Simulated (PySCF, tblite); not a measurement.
**C₂H₄O₃, a solvent cluster: NMR shifts, interaction energy, infrared bands, spin-spin couplings and core binding energies**

What NMR shifts, interaction energy, infrared bands, spin-spin couplings and core binding energies should one expect for `O=C=O` with `CO`?

Programs: tblite 0.8.0 and PySCF 2.14.0. All values are calculated, for the isolated system unless a continuum is named. Atoms count from 0, parts from 1.

## (1) Starting point

9 atoms, charge 0, multiplicity 1; geometry: rigid parts in contact. Parts: 1 = atoms 0–2, `O=C=O`, charge 0; 2 = atoms 3–8, `CO`, charge 0.

## (2) Search for minima with GFN2-xTB

The job: settings as JSON, then the geometry in Å.

```
{"job": {"kind": "dock", "xc": "GFN2-xTB", "basis": "xTB"}, "charge": 0, "multiplicity": 1, "parts": [{"atoms": "0-2", "charge": 0, "multiplicity": 1}, {"atoms": "3-8", "charge": 0, "multiplicity": 1}]}
O     -1.136643     0.125508    -0.013016
C     -0.000005    -0.000047    -0.000002
O      1.136648    -0.125461     0.013018
C     -0.479382     2.171520     3.355349
O      0.332711     1.594675     2.362606
H     -1.508468     2.053578     3.020967
H     -0.359863     1.666899     4.320296
H     -0.267556     3.238750     3.482753
H      1.255658     1.681046     2.622568
```

Method: GFN2-xTB search for minima from random contacts, gas phase.

Started as:

```console
OMP_NUM_THREADS=1 python cluster_run.py task.json out
```

This one command runs all jobs of the session in turn.

The program printed:

```text
step      E/eV     max force
  0    -504.45716    0.283
  1    -504.45808    0.439
  2    -504.45928    0.232
  3    -504.46000    0.053
  4    -504.46008    0.033
  5    -504.46014    0.033
  6    -504.46030    0.066
  7    -504.46071    0.118
  8    -504.46167    0.183
  9    -504.46341    0.227
 10    -504.46521    0.173
 11    -504.46648    0.083
 12    -504.46713    0.059
 13    -504.46732    0.063
 14    -504.46783    0.045
 15    -504.46800    0.043
 16    -504.46810    0.032
 17    -504.46817    0.032
 18    -504.46825    0.027
 19    -504.46831    0.019
 20    -504.46835    0.018
 21    -504.46839    0.022
 22    -504.46846    0.033
 23    -504.46859    0.041
 24    -504.46877    0.056
 25    -504.46897    0.053
 26    -504.46910    0.038
 27    -504.46918    0.031
 28    -504.46924    0.023
 29    -504.46928    0.021
 30    -504.46931    0.017
 31    -504.46934    0.022
 32    -504.46937    0.023
 33    -504.46943    0.036
 34    -504.46951    0.047
 35    -504.46962    0.052
 36    -504.46983    0.051
 37    -504.47028    0.087
 38    -504.47114    0.127
 39    -504.47218    0.158
 40    -504.47312    0.251
 41    -504.46870    0.459
 42    -504.47403    0.065
 43    -504.47425    0.081
 44    -504.47473    0.103
 45    -504.47515    0.052
 46    -504.47552    0.078
 47    -504.47609    0.093
 48    -504.47655    0.081
 49    -504.47698    0.136
 50    -504.47728    0.075
 51    -504.47772    0.097
 52    -504.47828    0.172
 53    -504.47900    0.110
 54    -504.47960    0.061
 55    -504.47983    0.035
 56    -504.47987    0.019
 57    -504.47990    0.013

distinct minima (kcal/mol above the one taken): 0.00 1.17
by PBE0-D3(BJ)/def2-SVP single points: 0.00 2.22
binding energy -2.964 kcal/mol
```

Along the way:

| step | energy from step 0 (eV) | largest force (eV/Å) |
| --- | --- | --- |
| 0 | 0.0000 | 0.2832 |
| 2 | -0.0021 | 0.2319 |
| 4 | -0.0029 | 0.0336 |
| 6 | -0.0031 | 0.0664 |
| 8 | -0.0045 | 0.1832 |
| 10 | -0.0081 | 0.1734 |
| 12 | -0.0100 | 0.0590 |
| 14 | -0.0107 | 0.0451 |
| 16 | -0.0109 | 0.0314 |
| 18 | -0.0111 | 0.0275 |
| 20 | -0.0112 | 0.0180 |
| 22 | -0.0113 | 0.0334 |
| 24 | -0.0116 | 0.0556 |
| 26 | -0.0119 | 0.0373 |
| 28 | -0.0121 | 0.0230 |
| 30 | -0.0122 | 0.0175 |
| 32 | -0.0122 | 0.0230 |
| 34 | -0.0124 | 0.0469 |
| 36 | -0.0127 | 0.0516 |
| 38 | -0.0140 | 0.1275 |
| 40 | -0.0160 | 0.2510 |
| 42 | -0.0169 | 0.0649 |
| 44 | -0.0176 | 0.1028 |
| 46 | -0.0184 | 0.0775 |
| 48 | -0.0194 | 0.0811 |
| 50 | -0.0201 | 0.0748 |
| 52 | -0.0211 | 0.1722 |
| 54 | -0.0224 | 0.0608 |
| 56 | -0.0227 | 0.0191 |
| 57 | -0.0227 | 0.0134 |

Close pairs (by a distance rule), those that changed most:

| bond | before (Å) | after (Å) | change (Å) |
| --- | --- | --- | --- |
| C3–O4 | 1.406 | 1.410 | +0.003 |
| C3–H7 | 1.095 | 1.094 | -0.001 |
| O0–C1 | 1.144 | 1.144 | +0.001 |
| C3–H6 | 1.095 | 1.095 | -0.001 |
| O4–H8 | 0.963 | 0.963 | +0.001 |
| C3–H5 | 1.088 | 1.088 | -0.000 |
| C1–O2 | 1.144 | 1.144 | -0.000 |

Contacts between the parts in the structure taken on (a selection, picked against the atoms' radii; other short pairs can be missing):

| atoms | distance (Å) | kind (by distance and angle) | angle (°) |
| --- | --- | --- | --- |
| C1···O4 | 2.63 | inside the van der Waals sum | – |

Minima and a leading contact of each: 0.00 kcal/mol, C1···O4 2.63 Å (inside the van der Waals sum); 1.17 kcal/mol, H8···O2 2.24 Å (hydrogen bond).

## (3) Relaxing the molecule at PBE0-D3(BJ)/def2-SVPD

The job: settings as JSON, then the geometry in Å.

```
{"job": {"xc": "PBE0", "basis": "def2-SVPD", "d3": "d3bj", "grid": 2, "kind": "geom", "shake": 0.01}, "charge": 0, "multiplicity": 1, "parts": [{"atoms": "0-2", "charge": 0, "multiplicity": 1}, {"atoms": "3-8", "charge": 0, "multiplicity": 1}]}
O     -1.188418     0.340012     0.455410
C     -0.105256     0.164793     0.247807
O      0.972639    -0.062267    -0.007551
C     -0.430625     2.063274     3.170061
O      0.582812     1.556510     2.364122
H     -1.391166     1.829250     2.646363
H     -0.469899     1.583645     4.159942
H     -0.376829     3.151375     3.294129
H      1.424090     1.756728     2.825706
```

The program printed:

```text
step   0  E = -303.77078950  max force = 0.109587
step   1  E = -303.77874005  max force = 0.006199
step   2  E = -303.77888011  max force = 0.002021
step   3  E = -303.77892258  max force = 0.001179
step   4  E = -303.77898709  max force = 0.002992
step   5  E = -303.77900741  max force = 0.002320
step   6  E = -303.77901596  max force = 0.000650
step   7  E = -303.77901690  max force = 0.000069
optimisation converged
```

It took 91 s on 1 thread of Arm Neoverse N1, shared host; peak memory 0.56 GiB.

Relaxation path:

| step | energy from step 0 (eV) | largest force component (eV/Å) |
| --- | --- | --- |
| 0 | 0.0000 | 5.6352 |
| 1 | -0.2163 | 0.3188 |
| 2 | -0.2202 | 0.1039 |
| 3 | -0.2213 | 0.0606 |
| 4 | -0.2231 | 0.1539 |
| 5 | -0.2236 | 0.1193 |
| 6 | -0.2239 | 0.0334 |
| 7 | -0.2239 | 0.0035 |

Close pairs (by a distance rule), those that changed most:

| bond | before (Å) | after (Å) | change (Å) |
| --- | --- | --- | --- |
| O0–C1 | 1.117 | 1.160 | +0.044 |
| C1–O2 | 1.131 | 1.159 | +0.029 |
| C3–H5 | 1.119 | 1.097 | -0.022 |
| O4–H8 | 0.980 | 0.959 | -0.021 |
| C3–O4 | 1.390 | 1.408 | +0.017 |
| C3–H7 | 1.096 | 1.103 | +0.007 |
| C3–H6 | 1.101 | 1.103 | +0.002 |

The end geometry stands in the next job.

| at the end point | value |
| --- | --- |
| point group (found at 0.08 Å tolerance) | Cs |
| rotational constants (GHz, main isotopes) | 9.548, 2.561, 2.046 |
| dipole moment (D) | 2.11 |

Contacts at the end point (a selection, picked against the atoms' radii; other short pairs can be missing):

| atoms | distance (Å) | kind (by distance and angle) | angle (°) |
| --- | --- | --- | --- |
| C1···O4 | 2.70 | inside the van der Waals sum | – |

Against the parts relaxed at this level the binding energy is -3.92 kcal/mol, without counterpoise.

## (4) Nuclear shieldings: PBE0/pcSseg-2

The job: settings as JSON, then the geometry in Å.

```
{"job": {"kind": "nmr", "xc": "PBE0", "basis": "pcSseg-2"}, "charge": 0, "multiplicity": 1, "parts": [{"atoms": "0-2", "charge": 0, "multiplicity": 1}, {"atoms": "3-8", "charge": 0, "multiplicity": 1}]}
O     -1.202306     0.273788     0.446661
C     -0.076557     0.115294     0.214198
O      1.034098    -0.072019    -0.060777
C     -0.470576     2.098202     3.222981
O      0.541985     1.582390     2.391866
H     -1.428933     1.783731     2.791497
H     -0.406129     1.701942     4.250405
H     -0.453263     3.200400     3.263216
H      1.405788     1.825421     2.730170
```

With the program's defaults for keys left out, this is: GIAO PBE0/pcSseg-2 NMR shielding, non-relativistic, gas phase.

The program printed:

```text
coarse grid: 7912 points
cycle   1  E = -303.9355286096  dE =  6.946e-01  |g| = 1.012e+00  |ddm| = 2.027e+00
cycle   2  E = -303.6486182319  dE =  2.869e-01  |g| = 1.654e+00  |ddm| = 1.127e+00
cycle   3  E = -304.1148207755  dE = -4.662e-01  |g| = 6.606e-02  |ddm| = 7.308e-01
cycle   4  E = -304.1153076637  dE = -4.869e-04  |g| = 4.538e-02  |ddm| = 5.734e-02
cycle   5  E = -304.1156591731  dE = -3.515e-04  |g| = 9.986e-03  |ddm| = 2.351e-02
cycle   6  E = -304.1156750202  dE = -1.585e-05  |g| = 2.599e-03  |ddm| = 5.134e-03
cycle   7  E = -304.1156762778  dE = -1.258e-06  |g| = 5.513e-04  |ddm| = 1.353e-03
final grid: 77528 points
cycle   8  E = -304.1083460374  dE = -5.386e-05  |g| = 1.125e-02  |ddm| = 2.890e-02
cycle   9  E = -304.1083171638  dE =  2.887e-05  |g| = 1.729e-02  |ddm| = 1.098e-02
cycle  10  E = -304.1083680738  dE = -5.091e-05  |g| = 1.316e-03  |ddm| = 6.807e-03
cycle  11  E = -304.1083684086  dE = -3.348e-07  |g| = 3.235e-04  |ddm| = 7.023e-04
cycle  12  E = -304.1083684164  dE = -7.851e-09  |g| = 2.452e-04  |ddm| = 1.966e-04
cycle  13  E = -304.1083684270  dE = -1.059e-08  |g| = 5.104e-05  |ddm| = 1.085e-04
cycle  14  E = -304.1083684274  dE = -4.093e-10  |g| = 1.729e-05  |ddm| = 2.676e-05
converged SCF energy = -304.1083684274

GIAO shielding tensors (ppm)
atom      isotropic    diamagn.    paramagn.     s11        s22        s33       span
  0 O      209.337     394.451    -185.115    110.017    115.361    402.632    292.615
  1 C       51.073     267.528    -216.455    -67.422    -63.624    284.264    351.686
  2 O      207.068     394.447    -187.379    104.855    112.441    403.908    299.053
  3 C      130.084     230.604    -100.520    100.277    107.195    182.779     82.502
  4 O      323.354     395.152     -71.798    285.503    294.319    390.239    104.736
  5 H       27.671      27.900      -0.228     23.886     27.098     32.029      8.143
  6 H       27.738      25.355       2.383     23.865     25.592     33.756      9.890
  7 H       27.738      25.361       2.376     23.860     25.592     33.761      9.902
  8 H       31.388      32.566      -1.178     21.416     28.445     44.304     22.888

== part 1 alone, relaxed ==
coarse grid: 3264 points
cycle   1  E = -188.3429360572  dE =  6.334e-01  |g| = 8.454e-01  |ddm| = 1.477e+00
cycle   2  E = -188.1061000708  dE =  2.368e-01  |g| = 1.464e+00  |ddm| = 8.972e-01
cycle   3  E = -188.4687029349  dE = -3.626e-01  |g| = 2.590e-02  |ddm| = 6.034e-01
cycle   4  E = -188.4688014290  dE = -9.849e-05  |g| = 1.108e-02  |ddm| = 2.344e-02
cycle   5  E = -188.4688254109  dE = -2.398e-05  |g| = 1.885e-03  |ddm| = 8.353e-03
cycle   6  E = -188.4688258952  dE = -4.843e-07  |g| = 1.923e-04  |ddm| = 6.865e-04
final grid: 33624 points
cycle   7  E = -188.4643862230  dE = -9.651e-06  |g| = 9.424e-03  |ddm| = 2.286e-02
cycle   8  E = -188.4643595953  dE =  2.663e-05  |g| = 1.580e-02  |ddm| = 9.036e-03
cycle   9  E = -188.4644006965  dE = -4.110e-05  |g| = 2.616e-04  |ddm| = 5.916e-03
cycle  10  E = -188.4644007080  dE = -1.154e-08  |g| = 7.302e-05  |ddm| = 1.756e-04
cycle  11  E = -188.4644007078  dE =  1.625e-10  |g| = 8.026e-05  |ddm| = 5.875e-05
cycle  12  E = -188.4644007090  dE = -1.171e-09  |g| = 3.345e-06  |ddm| = 3.061e-05
cycle  13  E = -188.4644007090  dE = -1.933e-12  |g| = 3.891e-07  |ddm| = 1.989e-06
converged SCF energy = -188.4644007090

GIAO shielding tensors (ppm)
atom      isotropic    diamagn.    paramagn.     s11        s22        s33       span
  0 O      212.675     392.324    -179.649    111.779    111.780    414.467    302.689
  1 C       51.475     266.407    -214.932    -65.563    -65.563    285.550    351.113
  2 O      212.674     392.324    -179.650    111.778    111.778    414.467    302.690

== part 2 alone, relaxed ==
coarse grid: 4656 points
cycle   1  E = -115.5791305478  dE =  5.979e-02  |g| = 5.915e-01  |ddm| = 1.403e+00
cycle   2  E = -115.5017566188  dE =  7.737e-02  |g| = 8.859e-01  |ddm| = 7.476e-01
cycle   3  E = -115.6422062809  dE = -1.404e-01  |g| = 4.735e-02  |ddm| = 4.657e-01
cycle   4  E = -115.6425561510  dE = -3.499e-04  |g| = 1.726e-02  |ddm| = 2.507e-02
cycle   5  E = -115.6426195595  dE = -6.341e-05  |g| = 5.028e-03  |ddm| = 1.154e-02
cycle   6  E = -115.6426248736  dE = -5.314e-06  |g| = 3.276e-04  |ddm| = 2.537e-03
final grid: 43904 points
cycle   7  E = -115.6398045584  dE = -4.278e-05  |g| = 6.447e-03  |ddm| = 1.400e-02
cycle   8  E = -115.6397992633  dE =  5.295e-06  |g| = 8.444e-03  |ddm| = 6.170e-03
cycle   9  E = -115.6398126293  dE = -1.337e-05  |g| = 7.721e-04  |ddm| = 3.538e-03
cycle  10  E = -115.6398127359  dE = -1.066e-07  |g| = 2.008e-04  |ddm| = 4.808e-04
cycle  11  E = -115.6398127439  dE = -8.058e-09  |g| = 1.805e-05  |ddm| = 1.066e-04
cycle  12  E = -115.6398127440  dE = -4.763e-11  |g| = 2.065e-06  |ddm| = 1.104e-05
converged SCF energy = -115.6398127440

GIAO shielding tensors (ppm)
atom      isotropic    diamagn.    paramagn.     s11        s22        s33       span
  0 C      129.936     238.572    -108.637     99.876    107.747    182.185     82.310
  1 O      328.353     382.668     -54.315    286.792    303.346    394.921    108.128
  2 H       27.857      28.473      -0.616     24.882     25.890     32.798      7.916
  3 H       27.719      29.115      -1.396     23.946     25.920     33.291      9.345
  4 H       27.719      29.132      -1.413     23.946     25.921     33.291      9.345
  5 H       31.774      31.243       0.531     22.402     28.534     44.387     21.985
```

It took 46 s on 1 thread of Arm Neoverse N1, shared host; peak memory 0.92 GiB.

No reference compound was run at this level, so shieldings alone are listed. Atoms listed in one row are averaged.

| atoms | environment | σ (ppm) |
| --- | --- | --- |
| C1 | carbon bonded to 2 O | 51.1 |
| C3 | carbon bonded to O, 3 H | 130.1 |
| H5 | hydrogen on a carbon bonded to O | 27.67 |
| H6, H7 | hydrogen on a carbon bonded to O | 27.74 |
| H8 | hydrogen on an oxygen bonded to C | 31.39 |
| O2 | oxygen bonded to C | 207.1 |
| O0 | oxygen bonded to C | 209.3 |
| O4 | oxygen bonded to C, H | 323.4 |

The run also stored atomic charges by several schemes (e):

| atoms | Mulliken | IAO | Hirshfeld | ESP fit |
| --- | --- | --- | --- | --- |
| O0 | -0.29 | -0.37 | -0.17 | -0.35 |
| C1 | 0.55 | 0.72 | 0.32 | 0.71 |
| O2 | -0.27 | -0.36 | -0.18 | -0.38 |
| C3 | 0.16 | -0.21 | -0.05 | -0.02 |
| O4 | -0.45 | -0.57 | -0.22 | -0.55 |

Mayer bond orders: O0–C1 2.08, C1–O2 2.10, C3–O4 0.91.

What binding changes (parts relaxed alone, same level, their own basis):

| atom | σ alone (ppm) | σ in the cluster | shift on binding (ppm) |
| --- | --- | --- | --- |
| O2 | 212.67 | 207.07 | +5.61 |
| O4 | 328.35 | 323.35 | +5.00 |
| O0 | 212.68 | 209.34 | +3.34 |
| C1 | 51.47 | 51.07 | +0.40 |
| C3 | 129.94 | 130.08 | -0.15 |
| H8 | 31.77 | 31.39 | +0.39 |
| H5 | 27.86 | 27.67 | +0.19 |
| H7 | 27.72 | 27.74 | -0.02 |
| H6 | 27.72 | 27.74 | -0.02 |

## (5) Counterpoise and decomposition: wB97M-D3(BJ)/def2-TZVPD

The job: settings as JSON, then the geometry in Å.

```
{"job": {"kind": "inter", "xc": "wB97M-D3(BJ)", "basis": "def2-TZVPD", "pairs": false}, "charge": 0, "multiplicity": 1, "parts": [{"atoms": "0-2", "charge": 0, "multiplicity": 1}, {"atoms": "3-8", "charge": 0, "multiplicity": 1}]}
O     -1.202306     0.273788     0.446661
C     -0.076557     0.115294     0.214198
O      1.034098    -0.072019    -0.060777
C     -0.470576     2.098202     3.222981
O      0.541985     1.582390     2.391866
H     -1.428933     1.783731     2.791497
H     -0.406129     1.701942     4.250405
H     -0.453263     3.200400     3.263216
H      1.405788     1.825421     2.730170
```

Level: wB97M-D3(BJ)/def2-TZVPD interaction energy, counterpoise and uncorrected, gas phase.

The program printed:

```text
part 1, own basis, geometry of the cluster
coarse grid: 15544 points
cycle   1  E = -188.5647381753  dE =  6.314e-01  |g| = 8.904e-01  |ddm| = 1.625e+00
cycle   2  E = -188.5084522650  dE =  5.629e-02  |g| = 1.145e+00  |ddm| = 1.002e+00
cycle   3  E = -188.7155483929  dE = -2.071e-01  |g| = 3.931e-02  |ddm| = 4.980e-01
cycle   4  E = -188.7158318283  dE = -2.834e-04  |g| = 1.232e-02  |ddm| = 4.070e-02
cycle   5  E = -188.7158667385  dE = -3.491e-05  |g| = 2.885e-03  |ddm| = 8.126e-03
cycle   6  E = -188.7158688791  dE = -2.141e-06  |g| = 1.531e-03  |ddm| = 2.899e-03
final grid: 33624 points
cycle   7  E = -188.7158589382  dE =  4.278e-07  |g| = 2.335e-03  |ddm| = 1.827e-03
cycle   8  E = -188.7158576016  dE =  1.337e-06  |g| = 3.683e-03  |ddm| = 2.547e-03
cycle   9  E = -188.7158598503  dE = -2.249e-06  |g| = 4.168e-05  |ddm| = 1.559e-03
cycle  10  E = -188.7158598509  dE = -5.799e-10  |g| = 2.876e-05  |ddm| = 5.651e-05
converged SCF energy = -188.7158598509

part 2, own basis, geometry of the cluster
coarse grid: 20248 points
cycle   1  E = -115.7311412687  dE =  6.857e-02  |g| = 5.650e-01  |ddm| = 1.530e+00
cycle   2  E = -115.7256530334  dE =  5.488e-03  |g| = 6.317e-01  |ddm| = 6.635e-01
cycle   3  E = -115.7900989437  dE = -6.445e-02  |g| = 2.838e-02  |ddm| = 2.815e-01
cycle   4  E = -115.7902564935  dE = -1.575e-04  |g| = 6.696e-03  |ddm| = 3.263e-02
cycle   5  E = -115.7902691211  dE = -1.263e-05  |g| = 1.470e-03  |ddm| = 1.014e-02
cycle   6  E = -115.7902697190  dE = -5.979e-07  |g| = 5.684e-04  |ddm| = 2.218e-03
final grid: 43904 points
cycle   7  E = -115.7902511267  dE = -7.411e-08  |g| = 4.651e-04  |ddm| = 2.800e-03
cycle   8  E = -115.7902511499  dE = -2.321e-08  |g| = 3.466e-04  |ddm| = 6.131e-04
cycle   9  E = -115.7902511760  dE = -2.601e-08  |g| = 1.720e-05  |ddm| = 2.114e-04
cycle  10  E = -115.7902511761  dE = -1.075e-10  |g| = 1.440e-05  |ddm| = 5.330e-05
converged SCF energy = -115.7902511761

part 1, own basis, relaxed alone
coarse grid: 15544 points
cycle   1  E = -188.5651215810  dE =  6.317e-01  |g| = 8.901e-01  |ddm| = 1.626e+00
cycle   2  E = -188.5091254159  dE =  5.600e-02  |g| = 1.144e+00  |ddm| = 1.002e+00
cycle   3  E = -188.7157488208  dE = -2.066e-01  |g| = 3.926e-02  |ddm| = 4.979e-01
cycle   4  E = -188.7160315067  dE = -2.827e-04  |g| = 1.227e-02  |ddm| = 4.081e-02
cycle   5  E = -188.7160663794  dE = -3.487e-05  |g| = 2.647e-03  |ddm| = 8.069e-03
cycle   6  E = -188.7160686555  dE = -2.276e-06  |g| = 4.307e-04  |ddm| = 2.752e-03
final grid: 33624 points
cycle   7  E = -188.7160594770  dE = -9.845e-08  |g| = 1.949e-04  |ddm| = 8.232e-04
cycle   8  E = -188.7160594865  dE = -9.494e-09  |g| = 1.501e-04  |ddm| = 1.929e-04
cycle   9  E = -188.7160594898  dE = -3.286e-09  |g| = 4.011e-05  |ddm| = 8.257e-05
cycle  10  E = -188.7160594903  dE = -5.016e-10  |g| = 1.912e-05  |ddm| = 3.519e-05
converged SCF energy = -188.7160594903

part 2, own basis, relaxed alone
coarse grid: 20248 points
cycle   1  E = -115.7313915800  dE =  7.121e-02  |g| = 5.636e-01  |ddm| = 1.531e+00
cycle   2  E = -115.7261901561  dE =  5.201e-03  |g| = 6.290e-01  |ddm| = 6.637e-01
cycle   3  E = -115.7900687919  dE = -6.388e-02  |g| = 2.852e-02  |ddm| = 2.810e-01
cycle   4  E = -115.7902269949  dE = -1.582e-04  |g| = 6.697e-03  |ddm| = 3.254e-02
cycle   5  E = -115.7902396052  dE = -1.261e-05  |g| = 1.490e-03  |ddm| = 1.018e-02
cycle   6  E = -115.7902402108  dE = -6.056e-07  |g| = 5.701e-04  |ddm| = 2.215e-03
final grid: 43904 points
cycle   7  E = -115.7902251726  dE = -7.366e-08  |g| = 4.655e-04  |ddm| = 2.893e-03
cycle   8  E = -115.7902251957  dE = -2.315e-08  |g| = 3.470e-04  |ddm| = 6.255e-04
cycle   9  E = -115.7902252218  dE = -2.611e-08  |g| = 1.609e-05  |ddm| = 2.073e-04
cycle  10  E = -115.7902252219  dE = -9.570e-11  |g| = 1.374e-05  |ddm| = 4.930e-05
converged SCF energy = -115.7902252219

cluster
final grid: 77528 points
cycle   1  E = -304.5096591827  dE = -1.825e-03  |g| = 1.961e-02  |ddm| = 4.227e-01
cycle   2  E = -304.5097857717  dE = -1.266e-04  |g| = 1.486e-02  |ddm| = 6.080e-02
cycle   3  E = -304.5098256541  dE = -3.988e-05  |g| = 5.301e-03  |ddm| = 1.068e-02
cycle   4  E = -304.5098332331  dE = -7.579e-06  |g| = 1.488e-03  |ddm| = 7.326e-03
cycle   5  E = -304.5098337875  dE = -5.543e-07  |g| = 8.848e-04  |ddm| = 2.116e-03
cycle   6  E = -304.5098339262  dE = -1.388e-07  |g| = 1.299e-04  |ddm| = 5.384e-04
cycle   7  E = -304.5098339323  dE = -6.089e-09  |g| = 3.782e-05  |ddm| = 3.530e-04
cycle   8  E = -304.5098339329  dE = -5.516e-10  |g| = 1.166e-05  |ddm| = 9.378e-05
converged SCF energy = -304.5098339329

part 1 in the basis of the cluster
final grid: 77528 points
cycle   1  E = -188.7158917571  dE = -3.176e-05  |g| = 9.419e-04  |ddm| = 1.671e-01
cycle   2  E = -188.7158921537  dE = -3.965e-07  |g| = 1.310e-04  |ddm| = 1.784e-02
cycle   3  E = -188.7158921626  dE = -8.971e-09  |g| = 4.378e-05  |ddm| = 2.497e-03
cycle   4  E = -188.7158921629  dE = -2.842e-10  |g| = 1.796e-05  |ddm| = 7.812e-05
converged SCF energy = -188.7158921629

part 2 in the basis of the cluster
final grid: 77528 points
cycle   1  E = -115.7903180961  dE = -6.847e-05  |g| = 1.626e-03  |ddm| = 3.955e-01
cycle   2  E = -115.7903196978  dE = -1.602e-06  |g| = 3.003e-04  |ddm| = 5.079e-02
cycle   3  E = -115.7903197590  dE = -6.120e-08  |g| = 1.404e-04  |ddm| = 8.415e-03
cycle   4  E = -115.7903197624  dE = -3.349e-09  |g| = 3.196e-05  |ddm| = 2.482e-04
cycle   5  E = -115.7903197627  dE = -3.057e-10  |g| = 5.194e-06  |ddm| = 2.081e-04
converged SCF energy = -115.7903197627

Interaction energy (kcal/mol)
  counterpoise       -3.464
  uncorrected        -3.529
  dispersion part    -1.191
  deformation         0.110
  binding            -3.354

Decomposition of the uncorrected value (kcal/mol)
  electrostatic      -5.498
  Pauli               4.416
  orbital            -1.255
  dispersion         -1.191

Charge of each part in the cluster: -0.009 0.009
```

It took 83 s on 1 thread of Arm Neoverse N1, shared host; peak memory 0.63 GiB.

Contacts at this geometry (a selection, picked against the atoms' radii; other short pairs can be missing):

| atoms | distance (Å) | kind (by distance and angle) | angle (°) |
| --- | --- | --- | --- |
| C1···O4 | 2.70 | inside the van der Waals sum | – |

The decomposition goes in steps from the parts' own densities: electrostatics between them unchanged, then the rise on making their orbitals orthogonal (called Pauli here; it holds the exchange-correlation between the parts too, so it can be small or negative at long range), then orbital relaxation, then the dispersion term. Charges of the parts share the cluster's density out in proportion to the parts' own densities.

The SCF energies in the log hold no dispersion term; the tabulated energies do.

The parts:

| part | SMILES | deformation (kcal/mol) | HOMO alone (eV) | charge in the cluster (e) |
| --- | --- | --- | --- | --- |
| 1 | O=C=O | 0.13 | -13.16 | -0.009 |
| 2 | CO | -0.01 | -10.52 | 0.009 |

A deformation below zero shows that the part was relaxed at another level.

[end of part 1 of 3]
